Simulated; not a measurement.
`FC1CC1` + H₂ → `C1CC1` + H–F  (hydrogenolysis of a C–F bond)

Computed with an electronic-structure code on PBE0-D4/def2-TZVP structures; ΔE is electronic, products minus reactants. CCSD(T)/CBS adds triple-zeta CCSD(T) − MP2 to the extrapolated MP2 energy (def2 sets, frozen cores). This one scheme is used for every species. DFT in def2-TZVPP.

| species | PBE-QIDH energy (Eh) |
| --- | --- |
| `FC1CC1` | -216.94897 |
| H₂ | -1.17036 |
| `C1CC1` | -117.77512 |
| H–F | -100.38493 |

(1) Work out ΔE.

Largest T1 diagnostic among the species: 0.010.

## Answers

(1) ΔE = (-117.77512) + (-100.38493) − (-216.94897) − (-1.17036) = -0.04072 Eh = -25.6 kcal/mol. CCSD(T)/CBS gives -25.7 kcal/mol.

At CCSD(T), def2-SVP lies +3.7 kcal/mol from the extrapolated value and def2-TZVPP +0.6 kcal/mol. From r2SCAN to r2SCAN0 (25 % exact exchange), in def2-TZVPP and without D4, ΔE moves by −1.8 kcal/mol.

Wall times of runs on species here (2 to 9 atoms): CCSD(T)/def2-SVP single point (4 runs), 0.1 to 1.7 s each; PBE0-D4/def2-TZVP vibrational analysis (4 runs), 0.15 to 75 s each. They ran on 2 threads (processor not recorded). The program was a development build.
